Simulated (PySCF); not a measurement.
Isomers of C4H5FN (doublet state), one GFN2-xTB conformer each. Single-point energies are computed at B3LYP/pcH-1 (PySCF, gas phase, no added dispersion term), electronic only. GFN2-xTB treats the open shell by occupation alone, and not every SCF solution was tested for stability.

```
             SMILES  GFN2-xTB relative energy (kcal/mol)
   FC[CH][C@H]1C=N1                                 12.2
F/C=C/[C@@H]1[CH]N1                                  8.1
 F/C=C/[C@@H]1C[N]1                                  0.0
```

Conformers: `[F:1][CH2:2][CH:3][C@H:4]1[CH:5]=[N:6]1` (doublet state) with F1–C2–C3–C4 -48°, C2–C3–C4–C5 157°; `[F:1]/[CH:2]=[CH:3]/[C@@H:4]1[CH:5][NH:6]1` (doublet state) with C2–C3–C4–C5 23°; `[F:1]/[CH:2]=[CH:3]/[C@@H:4]1[CH2:5][N:6]1` (doublet state) with C2–C3–C4–C5 48°.

Q: What does B3LYP/pcH-1 give for the same structures?

A: 
```json
{"SMILES": "F/C=C/[C@@H]1C[N]1", "B3LYP/pcH-1 E (Eh)": "-309.91491", "B3LYP/pcH-1 (kcal/mol)": "0.0", "GFN2-xTB (kcal/mol)": "0.0", "point group": "C1"}
{"SMILES": "FC[CH][C@H]1C=N1", "B3LYP/pcH-1 E (Eh)": "-309.90401", "B3LYP/pcH-1 (kcal/mol)": "6.8", "GFN2-xTB (kcal/mol)": "12.2", "point group": "C1"}
{"SMILES": "F/C=C/[C@@H]1[CH]N1", "B3LYP/pcH-1 E (Eh)": "-309.89600", "B3LYP/pcH-1 (kcal/mol)": "11.9", "GFN2-xTB (kcal/mol)": "8.1", "point group": "C1"}
```

Both levels put the same isomer lowest; measured from each level's own lowest isomer, the values differ by up to 5.4 kcal/mol (FC[CH][C@H]1C=N1: 12.2 against 6.8). As drawn, the highest has an N–H bond, which the lowest lacks.

Cost: 3 timed runs behind this (inputs of 11 atoms) took 21 to 33 s of wall time each, on one thread of Arm Neoverse V2 or Intel Xeon at 2.7 GHz. The hosts were shared with other jobs.
